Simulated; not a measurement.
All values below come from r2SCAN0/cc-pVTZ // B3LYP-D3(BJ)/def2-TZVP run with an electronic-structure code.

Input:
```yaml
crystal:
  periodic: [false, false, false]
  atoms:
    - { symbol: C, position_ang: [-0.050468, 0.018442, 0.073685] }
    - { symbol: O, position_ang: [1.190918, -0.188246, 0.404621] }
    - { symbol: H, position_ang: [-0.717021, -0.830903, 0.282277] }
    - { symbol: H, position_ang: [-0.446574, 0.989396, 0.404646] }
basis:
  gaussian: { orbitals: cc-pVTZ }
hamiltonian:
  xc: r2scan0
magnetization:
  spin_polarized: true
  initial_magnetization: 2
```

Output:

```
WARN dft: RAYON_NUM_THREADS=2 ignored (pool sized by the plan → 2); use --threads N
Functional definition: r2SCAN0
460 factors; their error is unknown
mean field evaluation 1: about -3110.4554 eV, gradient 1.8e1 eV
mean field evaluation 2: about -3111.2067 eV, gradient 1.4e1 eV
mean field evaluation 4: about -3112.0480 eV, gradient 7.9e-1 eV
mean field evaluation 8: about -3112.0557 eV, gradient 3.0e-2 eV
mean field evaluation 16: about -3112.0524 eV, gradient 6.3e-5 eV
mean field -3112.05238305 eV, -114.3658156522 hartree, gradient 6.3e-5 eV, S^2 2.010864; 0 other end points of the search recorded, 0 dependent functions left out
reference -3112.05238871 eV, -114.3658158602 hartree; 9, 7 occupied and 79, 81 virtual orbitals, 460 factors
Total energy: -3112.05238871 eV, -114.3658158602 hartree
```
